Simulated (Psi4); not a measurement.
# SiPH3F− (SMILES F[SiH-]P) at TPSSh/def2-SVPD

Aim: the energy change on altering one bond length of SiPH3F− at TPSSh/def2-SVPD, from 2 runs. 

The calculation is run with Psi4 1.11.

## 1. The molecule

The species is SiPH3F− (6 atoms), meant as a singlet with charge -1. As SMILES, `F[SiH-]P`. Geometry: relaxed at GFN2-xTB. This is one conformer, not always the lowest.

Bond lengths: F1–Si2 1.693 Å, Si2–P3 2.254 Å, Si2–H4 1.511 Å, P3–H5 1.375 Å, P3–H6 1.378 Å. Angles: F1–Si2–P3 103.0°, F1–Si2–H4 93.4°, P3–Si2–H4 95.0°, Si2–P3–H5 89.3°, Si2–P3–H6 94.1°, H5–P3–H6 91.4°.

## 2. Energy and gradient at TPSSh/def2-SVPD

File fh3psi.json:

```json
{
 "schema_name": "qcschema_input",
 "schema_version": 1,
 "molecule": {
  "schema_name": "qcschema_molecule",
  "schema_version": 2,
  "symbols": ["F", "Si", "P", "H", "H", "H"],
  "geometry": [-2.75314199, -2.84201581, 1.25031839, -1.50116064, -0.90275996, -0.9638926, 1.50535583, 1.20417128, 1.19699032, 0.27009855, -2.90689011, -1.96195146, 2.43814354, 2.11673892, -1.04989404, 0.0407236, 3.33075568, 1.52842939],
  "molecular_charge": -1,
  "molecular_multiplicity": 1,
  "fix_symmetry": "c1"
 },
 "driver": "gradient",
 "model": {
  "method": "tpssh",
  "basis": "def2-SVPD"
 },
 "keywords": {
  "reference": "rks",
  "puream": true,
  "e_convergence": 1e-09,
  "d_convergence": 1e-08,
  "scf_type": "pk",
  "dft_radial_points": 99,
  "dft_spherical_points": 590,
  "scf_properties": ["WIBERG_LOWDIN_INDICES", "MULLIKEN_CHARGES", "MAYER_INDICES"]
 }
}
```

On the command line:

```
psi4 --qcschema fh3psi.json -n 1 --memory 1600MB
```

stdout:

```text
[...]
  Running in c1 symmetry.
[...]
  Nuclear repulsion =  141.611045440840684
[...]
  Multiplicity = 1
[...]
  Nalpha       = 21
  Nbeta        = 21
[...]
    Number of basis functions: 95
[...]
   @RKS iter   1:  -732.16299504025346   -3.06270e-01   5.61517e-03 ADIIS/DIIS
[...]
   @RKS iter  12:  -732.32141435702079    1.59162e-12   5.32170e-09 DIIS
[...]
    Orbital Energies [Eh]
    ---------------------
    Doubly Occupied:
       1A    -76.719369     2A    -65.779995     3A    -24.381213
       4A     -6.289428     5A     -5.013026     6A     -4.444914
       7A     -4.442480     8A     -4.439570     9A     -3.367308
      10A     -3.364473    11A     -3.360467    12A     -0.905260
      13A     -0.446037    14A     -0.292821    15A     -0.215236
      16A     -0.197333    17A     -0.191429    18A     -0.170682
      19A     -0.111778    20A     -0.077958    21A      0.020540
[...]
  @RKS Final Energy:  -732.32141435702079
   => Energetics <=
    Nuclear Repulsion Energy =            141.6110454408406838
    One-Electron Energy =               -1305.0269580595131629
    Two-Electron Energy =                 481.6588265105586402
    DFT Exchange-Correlation Energy =     -50.5643282489067545
    Empirical Dispersion Energy =           0.0000000000000000
    VV10 Nonlocal Energy =                  0.0000000000000000
    Total Energy =                       -732.3214143570207852
[...]
 Multipole Moments:
 ------------------------------------------------------------------------------------
     Multipole            Electronic (a.u.)      Nuclear  (a.u.)        Total (a.u.)
 ------------------------------------------------------------------------------------
 L = 1.  Multiply by 2.5417464519 to convert [e a0] to [Debye]
 Dipole X            :         -1.8130250            2.2727521            0.4597271
 Dipole Y            :         -2.0338164            2.3323137            0.2984973
 Dipole Z            :          2.6497994           -2.1593276            0.4904718
 Magnitude           :                                                    0.7355353
[...]
  Mulliken Charges: (a.u.)
   Center  Symbol    Alpha    Beta     Spin     Total
       1     F     4.84151  4.84151  0.00000 -0.68303
       2    SI     6.93393  6.93393  0.00000  0.13215
       3     P     7.80771  7.80771  0.00000 -0.61542
       4     H     0.55227  0.55227  0.00000 -0.10453
       5     H     0.43368  0.43368  0.00000  0.13265
       6     H     0.43090  0.43090  0.00000  0.13819
   Total alpha = 21.00000, Total beta = 21.00000, Total charge = -1.00000
  Mayer Bond Indices:
[...]
  -Total Gradient:
     Atom            X                  Y                   Z
    ------   -----------------  -----------------  -----------------
       1        0.008153099570     0.010374663435    -0.019566577472
       2        0.022584865451    -0.001591738110     0.029148277679
       3       -0.018632018985     0.017644865771    -0.030568149830
       4       -0.011590598031     0.003110059841     0.004776366704
       5       -0.011888041477    -0.008288734074     0.021995756311
       6        0.011348265273    -0.021214054446    -0.005805545904
[...]
```

The result, in JSON:

```text
{
 "driver": "gradient",
 "model": {
  "method": "tpssh",
  "basis": "def2-SVPD"
 },
 "success": true,
 "return_result": [0.00815309957008814, 0.010374663434567957, -0.019566577472476615, 0.022584865450847397, -0.0015917381101666905, 0.02914827767922408, -0.018632018985180937, 0.017644865771274915, -0.030568149830299984, -0.011590598031386179, 0.0031100598409557756, 0.004776366703717047, -0.011888041477377875, -0.00828873407411071, 0.021995756310538406, 0.01134826527285529, -0.021214054445837432, -0.005805545904171068],
 "properties": {
  "calcinfo_nbasis": 95,
  "calcinfo_nmo": 95,
  "calcinfo_nalpha": 21,
  "calcinfo_nbeta": 21,
  "calcinfo_natom": 6,
  "nuclear_repulsion_energy": 141.61104544084068,
  "return_energy": -732.3214143570208,
  "return_gradient": [0.00815309957008814, 0.010374663434567957, -0.019566577472476615, 0.022584865450847397, -0.0015917381101666905, 0.02914827767922408, -0.018632018985180937, 0.017644865771274915, -0.030568149830299984, -0.011590598031386179, 0.0031100598409557756, 0.004776366703717047, -0.011888041477377875, -0.00828873407411071, 0.021995756310538406, 0.01134826527285529, -0.021214054445837432, -0.005805545904171068],
  "scf_one_electron_energy": -1305.0269580595132,
  "scf_two_electron_energy": 481.65882651055864,
  "scf_xc_energy": -50.564328248906754,
  "scf_dipole_moment": [0.45972706571729827, 0.29849733772877585, 0.4904717916463306],
  "scf_total_energy": -732.3214143570208,
  "scf_total_gradient": [0.00815309957008814, 0.010374663434567957, -0.019566577472476615, 0.022584865450847397, -0.0015917381101666905, 0.02914827767922408, -0.018632018985180937, 0.017644865771274915, -0.030568149830299984, -0.011590598031386179, 0.0031100598409557756, 0.004776366703717047, -0.011888041477377875, -0.00828873407411071, 0.021995756310538406, 0.01134826527285529, -0.021214054445837432, -0.005805545904171068],
  "scf_iterations": 12
 }
}
```

Run time: 68 s. Hardware: 1 thread of AMD EPYC 7R43 (Zen 3), shared host; peak memory 0.89 GiB.

## 3. The distorted shape, same level

File calc.py:

```python
import psi4

psi4.set_memory(1600000000)
psi4.set_num_threads(1)
psi4.set_output_file('fh3psi.out', False)

geom = psi4.geometry("""
-1 1
F     -4.25555552    -5.16917763     3.90743395
Si    -1.50116064    -0.90275996    -0.96389260
P      1.50535583     1.20417128     1.19699032
H      0.27009855    -2.90689011    -1.96195146
H      2.43814354     2.11673892    -1.04989404
H      0.04072360     3.33075568     1.52842939
units au
symmetry c1
no_reorient
no_com
""")

psi4.set_options({
    'puream': True,
    'e_convergence': 1e-09,
    'd_convergence': 1e-08,
    'scf_type': 'pk',
    'dft_radial_points': 99,
    'dft_spherical_points': 590,
})

result = psi4.gradient("tpssh/def2-SVPD", molecule=geom)
print('gradient / Eh bohr^-1')
print(result.np.round(6))
```

On the command line:

```
python calc.py
```

fh3psi.out:

```text
[...]
  Running in c1 symmetry.
[...]
  Nuclear repulsion =  110.459319653271280
[...]
  Multiplicity = 1
[...]
  Nalpha       = 21
  Nbeta        = 21
[...]
    Number of basis functions: 95
[...]
   @RKS iter   1:  -731.97295647101237   -4.73599e-01   7.57816e-03 ADIIS/DIIS
[...]
   @RKS iter  15:  -732.21773765682985   -1.00044e-11   5.89331e-09 DIIS
[...]
    Orbital Energies [Eh]
    ---------------------
    Doubly Occupied:
       1A    -76.785325     2A    -65.861764     3A    -24.244579
       4A     -6.355036     5A     -5.097587     6A     -4.510166
       7A     -4.508081     8A     -4.505578     9A     -3.453692
      10A     -3.447266    11A     -3.443945    12A     -0.717798
      13A     -0.510425    14A     -0.329436    15A     -0.263439
      16A     -0.183992    17A     -0.156700    18A     -0.077275
      19A     -0.029297    20A     -0.025947    21A     -0.025704
[...]
  @RKS Final Energy:  -732.21773765682985
   => Energetics <=
    Nuclear Repulsion Energy =            110.4593196532712795
    One-Electron Energy =               -1241.9054099797708659
    Two-Electron Energy =                 449.6742848850991550
    DFT Exchange-Correlation Energy =     -50.4459322154294085
    Empirical Dispersion Energy =           0.0000000000000000
    VV10 Nonlocal Energy =                  0.0000000000000000
    Total Energy =                       -732.2177376568298541
[...]
 Multipole Moments:
 ------------------------------------------------------------------------------------
     Multipole            Electronic (a.u.)      Nuclear  (a.u.)        Total (a.u.)
 ------------------------------------------------------------------------------------
 L = 1.  Multiply by 2.5417464519 to convert [e a0] to [Debye]
 Dipole X            :         37.3360915          -33.9869455            3.3491460
 Dipole Y            :         42.6286781          -38.5580644            4.0706136
 Dipole Z            :        -41.2484518           38.1438478           -3.1046040
 Magnitude           :                                                    6.1176172
[...]
  -Total Gradient:
     Atom            X                  Y                   Z
    ------   -----------------  -----------------  -----------------
       1       -0.004585475865    -0.005540109369     0.006027414876
       2        0.023014384785     0.008287414262     0.000108365412
       3       -0.010268717533     0.020019197090    -0.024256733101
       4       -0.007343026737     0.002481430287     0.000595531447
       5       -0.013337738215    -0.006472659302     0.023604686907
       6        0.012526077092    -0.018780578714    -0.006075316256
[...]
```

On the terminal:

```text
gradient / Eh bohr^-1
[[-0.004585 -0.00554   0.006027]
 [ 0.023014  0.008287  0.000108]
 [-0.010269  0.020019 -0.024257]
 [-0.007343  0.002481  0.000596]
 [-0.013338 -0.006473  0.023605]
 [ 0.012526 -0.018781 -0.006075]]
```

It took 69 s on 1 thread of AMD EPYC 7R43 (Zen 3), shared host; peak memory 0.84 GiB.

## 4. What came out

At TPSSh/def2-SVPD:

| quantity | value |
| --- | --- |
| first shape: total energy | -732.32141 Eh |
| first shape: HOMO energy | 0.56 eV |
| first shape: LUMO energy | 4.54 eV |
| first shape: HOMO–LUMO gap (to an unbound level, set by the basis) | 3.99 eV |
| first shape: largest force on an atom | 2.052 eV/Å |
| distorted shape: total energy | -732.21774 Eh |
| distorted shape: HOMO energy | -0.70 eV |
| distorted shape: LUMO energy | 0.72 eV |
| distorted shape: HOMO–LUMO gap (to an unbound level, set by the basis) | 1.42 eV |
| distorted shape: largest force on an atom | 1.701 eV/Å |
| energy change with the F1–Si2 bond stretched from 1.693 to 3.724 Å | 2.821 eV |

What this shows: With the F1–Si2 bond stretched from 1.693 to 3.724 Å the energy rises by 2.82 eV (65 kcal/mol). The first shape isn't relaxed at this level, so the change isn't measured from a minimum. The largest force (first shape) is 2.05 eV/Å: the shape isn't a stationary point for this species at this level. The HOMO (first shape) lies at positive energy, 0.56 eV; only total energies tell whether the electron is bound.
